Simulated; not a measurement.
Input file for the program: R-PBE/def2-TZVPPD on NH3 (SMILES N) with ghost functions, monomers drawn apart or pushed together. Files ending in .json are basis or fitting sets from the Basis Set Exchange.

Input:
```yaml
crystal:
  periodic: [false, false, false]
  atoms:
    - {symbol: N, position_ang: [-0.02761160, -0.09532381, 0.64327986]}
    - {symbol: H, position_ang: [0.65504430, 0.24667522, 1.31115156]}
    - {symbol: H, position_ang: [0.41783056, -0.82509455, 0.09884847]}
    - {symbol: H, position_ang: [-0.24275256, 0.66623092, 0.00995532]}
basis:
  gaussian:
    orbitals: def2-TZVPPD.json
    ghost_atoms:
      - {symbol: C, position_ang: [-0.99162747, -0.33225838, 4.26450693]}
      - {symbol: C, position_ang: [0.11012341, 0.18456725, 4.76620452]}
      - {symbol: F, position_ang: [1.13271157, 0.60116086, 3.97658824]}
      - {symbol: H, position_ang: [-1.12764099, -0.44675609, 3.19599549]}
      - {symbol: H, position_ang: [-1.77229378, -0.64652896, 4.94216200]}
      - {symbol: H, position_ang: [0.33782973, 0.33874308, 5.81241860]}
hamiltonian:
  xc: {name: PBE}
scf: {lower_state_search: off}
```

Program output:

```
WARN dft: RAYON_NUM_THREADS=2 ignored (pool sized by the plan → 2); use --threads N
Functional definition: PBE
these checks for a lower state are left out or cut short: stability, starts, cluster_reference, orbital_swaps, neighbouring_geometries, increment
integrals: 0.12 GiB planned
1016 factors; their error is unknown
mean field: 1.10 GiB planned
mean field evaluation 1: about -1529.6073 eV, gradient 6.6e1 eV
mean field evaluation 2: about -1500.6878 eV, gradient 1.2e2 eV
mean field evaluation 4: about -1537.7870 eV, gradient 2.0e0 eV
mean field evaluation 8: about -1537.7907 eV, gradient 2.8e-2 eV
mean field -1537.79069497 eV, -56.5127656882 hartree, gradient 1.9e-6 eV, S^2 0.000000; 0 other end points of the search recorded, 0 dependent functions left out
reference -1537.79073133 eV, -56.5127670243 hartree; 5, 5 occupied and 248, 248 virtual orbitals, 1016 factors
Total energy: -1537.79073133 eV, -56.5127670243 hartree
Checks for a lower state left out: stability, starts, cluster_reference, orbital_swaps, neighbouring_geometries, increment
```

The run converged.

Cost: about 1.0 core-seconds (a rough figure).
